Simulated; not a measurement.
Level of theory: the program with frozen-core CCSD(T)/cc-pVTZ // PBE0-D4/def2-TZVP. The geometry is that of the parent before the electron was removed.

Input:
```yaml
crystal:
  periodic: [false, false, false]
  atoms:
    - { symbol: C, position_ang: [0.0, 0.0, 0.0] }
    - { symbol: H, position_ang: [-0.549969, -0.846473, -0.410264] }
    - { symbol: H, position_ang: [-0.490099, 0.928016, -0.293068] }
    - { symbol: H, position_ang: [0.020268, -0.072476, 1.087031] }
    - { symbol: H, position_ang: [1.0198, -0.009066, -0.383699] }
basis:
  gaussian: { orbitals: cc-pVTZ }
correlation:
  method: ccsd_t
total_charge: 1
magnetization:
  spin_polarized: true
  initial_magnetization: 1
```

Output:

```
WARN dft: RAYON_NUM_THREADS=2 ignored (pool sized by the plan → 2); use --threads N
Functional definition: HF
464 factors; integrals over basis functions are off by at most 8.8e-4 eV
mean field evaluation 1: about -1079.1266 eV, gradient 2.0e1 eV
mean field evaluation 2: about -1079.1263 eV, gradient 2.0e1 eV
mean field evaluation 4: about -1080.9231 eV, gradient 1.6e0 eV
mean field evaluation 8: about -1080.9521 eV, gradient 2.6e-4 eV
mean field evaluation 16: about -1080.9586 eV, gradient 2.4e0 eV
mean field evaluation 32: about -1080.9521 eV, gradient 4.8e-3 eV
mean field evaluation 64: about -1080.9521 eV, gradient 2.9e-6 eV
mean field evaluation 96: about -1080.9888 eV, gradient 1.6e0 eV
mean field evaluation 128: about -1080.7595 eV, gradient 5.8e0 eV
mean field evaluation 160: about -1080.9521 eV, gradient 8.1e-4 eV
mean field evaluation 192: about -1080.9521 eV, gradient 2.6e-2 eV
mean field -1081.00936740 eV, -39.7263615176 hartree, gradient 4.6e-6 eV, S^2 0.757759; 13 other end points of the search recorded, 0 dependent functions left out
determinant -1081.00936740 eV, -39.7263615176 hartree, with singles and doubles -1085.98595539 eV, -39.9092477528 hartree
determinant -1080.95210227 eV, -39.7242570629 hartree, with singles and doubles -1085.98854798 eV, -39.9093430290 hartree
determinant -1080.79257739 eV, -39.7183946317 hartree, with singles and doubles -1085.98092438 eV, -39.9090628667 hartree
determinant -1081.00936740 eV, -39.7263615176 hartree, with singles and doubles -1085.89506199 eV, -39.9059074821 hartree
determinant -1080.95210227 eV, -39.7242570629 hartree, with singles and doubles -1085.89402135 eV, -39.9058692391 hartree
determinant -1080.79257739 eV, -39.7183946317 hartree, with singles and doubles -1085.87950876 eV, -39.9053359112 hartree
1 core orbitals not correlated
reference -1081.00936740 eV, -39.7263615176 hartree; 4, 3 occupied and 81, 82 virtual orbitals, 464 factors
second order -4.28148173 eV of doubles, -0.00000000 eV of singles
cycle   1  -4.88569501 eV  change   -4.2e-7 eV  update   1.7e-6
perturbative correction -0.13084416 eV, -0.0048084343 hartree
Total energy: -1086.02590658 eV, -39.9107159319 hartree
```

Cost: roughly 22 core-seconds.
